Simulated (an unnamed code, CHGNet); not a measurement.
C axis length (Å) of solids drawn from the class of oxides, at two levels: the machine-learned potential CHGNet 0.3.0 (trained on PBE and PBE+U data), and r²SCAN in the unnamed code (plane waves, PAW).

| solid | CHGNet 0.3.0 | r²SCAN | shift (%) |
|---|---|---|---|
| α-quartz (SiO2) | 5.542 | 5.416 | -2.27 |
| SiO₂ (P4₁2₁2, No. 92) | 7.146 | 6.921 | -3.15 |
| corundum (α-Al2O3) | 13.117 | 12.995 | -0.93 |
| rutile TiO₂ | 2.967 | 2.954 | -0.44 |
| A-type hexagonal La₂O₃ | 6.266 | 6.126 | -2.23 |
| rutile SnO₂ | 3.233 | 3.201 | -0.99 |
| corundum Ga₂O₃ (metastable phase) | 13.573 | 13.441 | -0.97 |
| stishovite (SiO2) | 2.697 | 2.669 | -1.04 |
| anatase TiO₂ (metastable phase) | 9.662 | 9.583 | -0.82 |
| rutile PbO₂ | 3.428 | 3.405 | -0.67 |

The shifts run from -3.15 % to -0.44 %, with a median of -0.98 %.

Over all 10 rows r²SCAN is the larger in 0.

Database compounds that came out metallic weren't drawn.

The unnamed code's runs of these crystals have no spin polarisation.

Spin–orbit coupling is left out, also for the solids with elements from indium on (A-type hexagonal La2O3, rutile SnO2, rutile PbO2); its size isn't shown.

The unnamed code's density-functional and Hartree–Fock values are scalar-relativistic unless marked +SOC, with PAW data made under PBE.

The unnamed code is a quantum-chemistry and plane-wave program.
